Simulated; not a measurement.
`C=C(S)OC` + `CSS` → `CSSC` + `C=C(O)S`  (substitution at a C–O bond)

Gas-phase electronic energies from the program, PBE0-D4/def2-TZVP geometries. CCSD(T)/CBS is the MP2 limit (def2-TZVPP, def2-QZVPP) plus CCSD(T) − MP2 in def2-TZVPP, frozen cores. Functionals use def2-TZVPP. One conformer a species, not always the lowest.

```
             level  ΔE (kcal/mol)
            r2SCAN          -10.3
              PBE0          -10.6
SCS-MP2/def2-QZVPP          -10.3
      HF/CBS(def2)           -7.6
```

(1) What does CCSD(T)/CBS give? (Estimate.)

Largest T1 diagnostic among the species: 0.012.

Results:

(1) The calculation gave: -10.5 kcal/mol. The listed levels differ from it by 0.2, -0.1, 0.2, 2.9 kcal/mol.

In def2-TZVPP, CCSD(T) changes the Hartree–Fock value by −1.7 kcal/mol (the triples alone add −0.4 kcal/mol) and MP2 changes it by −2.9 kcal/mol.

CCSD(T)/CBS has its own doubt, a few kJ/mol and more with outer-core shells, so smaller differences from it don't rank the levels.

Wall-clock times of runs on species here: PBE0-D4/def2-TZVP vibrational analysis (3 runs), 57 s to 9.3 min each. They ran on 2 threads of Arm Neoverse V1 (where recorded). Some shared hosts; development build.
